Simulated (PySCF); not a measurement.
Cl4Si, triplet, at the geometry of the source list (a higher spin typed on purpose: for a closed-shell molecule this is an excited state).

PySCF was given this input:
```python
from pyscf import gto, scf

mol = gto.M(
    atom='''
Cl   -1.18100000   -1.20450000   -1.10200000
Si    0.00000000    0.00000000    0.00000000
Cl   -0.78700000    1.85430000    0.04460000
Cl    0.12880000   -0.72030000    1.87740000
Cl    1.83920000    0.07050000   -0.82000000
''',
    basis='3-21g',
    spin=2,
    verbose=4,
)

mf = scf.UHF(mol)
mf.kernel()
```

Q: Give the Mulliken (on the basis functions themselves) charges in atom order at the level HF/3-21G (PySCF).

A: Cl1 -0.02, Si2 0.80, Cl3 -0.02, Cl4 -0.38, Cl5 -0.38

Q: What is the computed <S^2> (HF/3-21G)?

A: 2.021

Q: What nuclear repulsion energy does HF/3-21G give?

A: 528.8933 Eh

Q: Give the HOMO energy at the level HF/3-21G.

A: -5.49 eV

Q: Give the dipole moment at the level HF/3-21G.

A: 1.87 D

Q: Predict the number of basis functions from HF/3-21G.

A: 65

These values belong to the state on which the SCF converged, which isn't shown to be the lowest.
